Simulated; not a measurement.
Reaction (substitution at a C–C bond): `CC=N` + `C#CO` → `C#COC=N` + CH₄

Gas-phase electronic energies from the program, PBE0-D4/def2-TZVP geometries. CCSD(T)/CBS adds triple-zeta CCSD(T) − MP2 to the extrapolated MP2 energy (def2 sets, frozen cores). This one scheme is used for every species. Functionals use def2-TZVPP. Each species was taken in one conformer, which may not be the lowest.

```csv
level,ΔE (kcal/mol),difference from CCSD(T)/CBS
PBE0-D4,-2.5,-0.6
PBE,-3.6,-1.7
revPBE,-3.1,-1.2
BLYP,-4.1,-2.2
PBE0,-2.1,-0.2
CAM-B3LYP,-2.9,-1.0
LC-ωPBE,-1.7,0.2
RPA@PBE/def2-TZVPP,-2.4,-0.5
SCS-MP2/def2-TZVPP,-2.6,-0.7
MP2/CBS(def2),-2.5,-0.6
CCSD(T)/CBS,-1.9,0
```

Largest T1 diagnostic among the species: 0.015.

From r2SCAN to r2SCAN0 (25 % exact exchange), in def2-TZVPP and without D4, ΔE moves by +1.5 kcal/mol. Leaving LDA and LC-ωPBE aside and taking each functional with its dispersion term where it has one, the values, not all of them listed here, spread over 2.7 kcal/mol, from BLYP-D4 to PBE-QIDH. LDA lies −1.2 kcal/mol from PBE without D4. In def2-TZVPP, CCSD(T) changes the Hartree–Fock value by −1.8 kcal/mol (the triples alone add −1.0 kcal/mol) and MP2 changes it by −2.5 kcal/mol.

CCSD(T)/CBS has its own doubt, a few kJ/mol and more with outer-core shells, so smaller differences from it don't rank the levels.

Wall-clock times of runs on species here (5 to 8 atoms): BLYP-D4/def2-TZVPP single point (4 runs), 0.25 to 2.3 s each; PBE0-D4/def2-TZVP vibrational analysis (4 runs), 1.7 s to 1.8 min each. They ran on 2 to 4 threads of Arm Neoverse V1 or Arm Neoverse V2 (where recorded). Some hosts were shared with other jobs. The program was a development build.
